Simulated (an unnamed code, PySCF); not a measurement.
Molecule: O₂, charge 0, multiplicity 3. 
Structure (B3LYP-D3(BJ)/def2-TZVP (unnamed code) minimum search):
```xyz
2

O      0.0000     0.0000    -0.6021
O      0.0000     0.0000     0.6021
```
Charge 0, spin multiplicity 3.

Property: vertical singlet-triplet gap (E(singlet) - E(triplet); the singlet is one closed-shell determinant, which may describe it poorly; each state is the SCF solution reached for its spin; for the singlet the Hartree-Fock reference is unstable and T1 is 0.015), in eV. Conventions: valence correlation only, UHF/UKS for unpaired electrons, spin-orbit terms neglected. No relativistic terms. CBS marks a two-point X^-3 extrapolation of the correlation energy; Hartree-Fock from the larger set. [CCSD(T)-MP2]/basis is that difference in the basis named.

```json
[
 {"level": "HF/def2-TZVPPD", "program": "unnamed code", "vertical singlet-triplet gap (eV)": "2.35", "minus last row": "1.08"},
 {"level": "M06-2X/def2-TZVPD", "program": "PySCF", "vertical singlet-triplet gap (eV)": "1.61", "minus last row": "0.34"},
 {"level": "B2PLYP/def2-TZVPD", "program": "unnamed code", "vertical singlet-triplet gap (eV)": "1.57", "minus last row": "0.30"},
 {"level": "MP2/aug-cc-pVDZ", "program": "unnamed code", "vertical singlet-triplet gap (eV)": "1.38", "minus last row": "0.11"},
 {"level": "MP2/CBS(def2-TZVPPD,def2-QZVPPD)", "program": "unnamed code", "vertical singlet-triplet gap (eV)": "1.24", "minus last row": "-0.03"},
 {"level": "RI-MP2/aug-cc-pVTZ", "program": "unnamed code", "vertical singlet-triplet gap (eV)": "1.30", "minus last row": "0.03"},
 {"level": "RI-MP2/aug-cc-pVQZ", "program": "unnamed code", "vertical singlet-triplet gap (eV)": "1.27", "minus last row": "0.00"},
 {"level": "RI-MP2/def2-QZVPPD", "program": "unnamed code", "vertical singlet-triplet gap (eV)": "1.27", "minus last row": "0.00"},
 {"level": "RI-MP2/CBS(def2-TZVPPD,def2-QZVPPD)", "program": "unnamed code", "vertical singlet-triplet gap (eV)": "1.24", "minus last row": "-0.03"},
 {"level": "SCS-MP2/def2-SVPD", "program": "unnamed code", "vertical singlet-triplet gap (eV)": "1.10", "minus last row": "-0.17"},
 {"level": "SCS-MP2/aug-cc-pVTZ", "program": "unnamed code", "vertical singlet-triplet gap (eV)": "0.98", "minus last row": "-0.29"},
 {"level": "CCSD/aug-cc-pVQZ", "program": "unnamed code", "vertical singlet-triplet gap (eV)": "1.41", "minus last row": "0.14"},
 {"level": "RI-MP2/CBS(def2-TZVPPD,def2-QZVPPD)+[CCSD(T)-MP2]/def2-SVPD", "program": "unnamed code", "vertical singlet-triplet gap (eV)": "1.20", "minus last row": "-0.07"},
 {"level": "RI-MP2/CBS(def2-TZVPPD,def2-QZVPPD)+[CCSD(T)-MP2]/def2-QZVPPD", "program": "unnamed code", "vertical singlet-triplet gap (eV)": "1.26", "minus last row": "-0.01"},
 {"level": "CCSD(T)/CBS(aug-cc-pVTZ,aug-cc-pVQZ)", "program": "unnamed code", "vertical singlet-triplet gap (eV)": "1.27", "minus last row": "0.00"}
]
```
